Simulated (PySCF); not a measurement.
Here is a job for PySCF.
```python
from pyscf import gto, scf

mol = gto.Mole()
mol.atom = '''
    Cl   -1.449200    0.862500   -0.041200
    C    -0.002200   -0.155500    0.009000
    Cl    1.473300    0.819800   -0.055700
    H    -0.005700   -0.711500    0.945800
    H    -0.016200   -0.815300   -0.857800
'''
mol.basis = 'def2-svp'
mol.charge = 1
mol.spin = 1
mol.verbose = 4
mol.build()

mf = scf.UHF(mol)
mf.kernel()
mf.analyze()
```

Task: What does this run give for the number of basis functions, nuclear repulsion energy, total energy, HOMO energy, <S^2>?

Result: 
```json
{
  "number_of_basis_functions": "60",
  "nuclear_repulsion_energy": "134.7325 Eh",
  "total_energy": "-957.2766 Eh",
  "HOMO energy": "-16.52 eV",
  "<S^2>": "0.759"
}
```

These values belong to the state on which the SCF converged, which isn't shown to be the lowest.
